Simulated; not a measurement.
1T (CdI2-type) HfSe2

Level of theory: HSE06 (PAW).

Run with plane-wave cutoff 460 eV, 9×9×4 k mesh (along the axes of the cell as run), Fermi–Dirac smearing 0.01 eV, scalar-relativistic PAW data made under PBE.

Cell: measured lattice: a = b = 3.7480 Å, c = 6.1590 Å, α = β = 90.00°, γ = 120.00°.

```
Item                                          Result
-------------------------------------------  -------
band gap                                     1.13 eV
smallest direct gap on the k points sampled  2.24 eV
```

Note: cell and atoms aren't relaxed at this level (pressure 1.5 GPa).

Spin–orbit coupling is not included.

Static lattice: no zero-point or thermal effects.

It cost very roughly 13 core-minutes of CPU time.
